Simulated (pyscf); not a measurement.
9 transition-metal steps of one kind (four-centre exchange, closed-shell): reaction energy in kcal/mol, from the separated reactants or the lowest minimum found. Structures and frequencies: ωB97X-D3(BJ)/def2-SVP in PySCF. Functionals in def2-TZVP; the last column is ωB97M-D3(BJ)/def2-TZVP. Rows were drawn at random from the steps of this kind and element class whose saddle was verified and whose references are stable.

```json
[
 {"step": "H₃C–Zn–CH₃ + HCl → CH₄ + H₃C–Zn–Cl", "PBE": "-39.0", "M06-2X": "-43.5", "r²SCAN": "-41.4", "ωB97M-D3(BJ)": "-40.5"},
 {"step": "O=Cr(=O)(OH)–OH + HCl -> O=Cr(=O)(OH)–Cl + H₂O", "PBE": "-5.6", "M06-2X": "-6.6", "r²SCAN": "-5.4", "ωB97M-D3(BJ)": "-5.9"},
 {"step": "O=Cr(=O)(F)–Cl + HCl -> O=Cr(=O)(Cl)–Cl + HF", "PBE": "-1.2", "M06-2X": "-4.6", "r²SCAN": "-1.2", "ωB97M-D3(BJ)": "-2.0"},
 {"step": "H₃C–Ag + HF -> CH₄ + F–Ag", "PBE": "-4.0", "M06-2X": "-10.6", "r²SCAN": "-6.0", "ωB97M-D3(BJ)": "-10.1"},
 {"step": "O=Cr(=O)(F)–SH + HF → O=Cr(=O)(F)–F + H₂S", "PBE": "-1.0", "M06-2X": "+3.0", "r²SCAN": "-1.5", "ωB97M-D3(BJ)": "-0.3"},
 {"step": "H₃C–ZnH + H₂S -> CH₄ + HS–ZnH", "PBE": "-28.4", "M06-2X": "-30.9", "r²SCAN": "-29.8", "ωB97M-D3(BJ)": "-28.5"},
 {"step": "SbH₃ + H₃C–Cd–CH₃ -> H₃C–SbH₂ + H₃C–CdH", "PBE": "+0.7", "M06-2X": "-0.3", "r²SCAN": "+0.2", "ωB97M-D3(BJ)": "-0.1"},
 {"step": "H₃C–Zn–CH₃ + H₂ → CH₄ + H₃C–ZnH", "PBE": "-9.3", "M06-2X": "-8.3", "r²SCAN": "-9.5", "ωB97M-D3(BJ)": "-10.7"},
 {"step": "H₃C–CH₂–ZnH + HCl → H₃C–CH₃ + Cl–ZnH", "PBE": "-41.0", "M06-2X": "-45.8", "r²SCAN": "-43.5", "ωB97M-D3(BJ)": "-42.8"}
]
```

Differences from the last column (kcal/mol): PBE: mean +1.3, median +0.8, mean size 1.5, lower in 1 of 9; M06-2X: mean -0.8, median -0.8, mean size 2.0, lower in 7 of 9; r²SCAN: mean +0.3, median +0.3, mean size 1.2, lower in 4 of 9. PBE is closest for row 6 (0.2 kcal/mol apart) and farthest for row 4 (6.1 kcal/mol). PBE, r²SCAN and M06-2X carry no added dispersion term. The last column is a level with limits of its own. Elements up to Kr have no core potential and no relativistic terms here. Elements past Kr carry the def2 core potentials, without spin-orbit coupling.
